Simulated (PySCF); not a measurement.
An unknown is described by computed data only.

Elements present: C, H and O. Monoisotopic mass: 72.0575 u.

- UV, first state: lowest singlet excitation: 4.41 eV (281 nm, f = 0.000) [TDDFT wB97X-D/def2-SVPD]
- Rotational structure: rotational constants A, B, C: 15.125, 2.593, 2.308 GHz [GFN2-xTB]
- Triplet: lowest triplet excitation (Tamm–Dancoff): 3.85 eV [TDA wB97X-D/def2-SVPD]
- Polarisability: 52.4 au [wB97X-D/def2-SVPD]
- Dipole: 2.77 D [wB97X-D/def2-SVPD]
- XPS: C1s 290.7, C1s 290.7, C1s 291.1, C1s 293.6, O1s 538.2 eV [ΔSCF SCAN, pcX-2 on the ionised atom, pcseg-1 elsewhere, spin-free X2C]
- UV, strongest line: among the 8 lowest singlet transitions: S4 at 8.32 eV (149 nm, f = 0.096) [TDDFT wB97X-D/def2-SVPD]

The electronic properties come from PySCF, for the isolated species, density fitting. Levels stand in brackets. Isolated species at its GFN2-xTB geometry (one conformer only).

**Question.** Which formula fits the mass and the elements?

**Answer.** C4H8O (calculated 72.0575). No other formula that holds each of these elements comes within 0.0003 u with a fitting electron parity and a possible valence count.

**Question.** Give a SMILES that accounts for the data.

**Answer.** Numbering: `[CH3:1][CH2:2][CH2:3][CH:4]=[O:5]`. Its formula, C4H8O, gives 1 degree of unsaturation: 0 rings and 1 π bond in the structure found. The core levels belong to: C1s 290.7 eV, methyl carbon [C1]; C1s 290.7 eV, chain CH2 carbon [C2]; C1s 291.1 eV, sp3 carbon next to a carbonyl [C3]; C1s 293.6 eV, aldehyde carbon [C4]; O1s 538.2 eV, aldehyde oxygen [O5]. The hole state at 293.6 eV has ⟨S²⟩ = 0.85 against 0.75, so that value is less sure. The optimised geometry has point group Cs and is an asymmetric top. Structure: `CCCC=O`. Computed isomers that give other values at the same levels: `C1CCOC1` (rotational constant A: 7.198 GHz; this holds for the one conformer computed); `CC(C)C=O` (rotational constant A: 7.804 GHz; this holds for the one conformer computed); `CCC(C)=O` (rotational constant A: 9.426 GHz; this holds for the one conformer computed). The assignments are read from this structure; whether some other isomer fits the data as well wasn't checked.

Shape of the structure used: `[CH3:1][CH2:2][CH2:3][CH:4]=[O:5]`: C1–C2–C3–C4 180°, C2–C3–C4–O5 0°.

Time and hardware: 5 timed runs behind this (inputs of 13 atoms) took 8.8 to 21 s of wall time each (median 15 s), on one thread (processor not recorded). For example: TDDFT wB97X-D/def2-SVPD, 8.8 s.
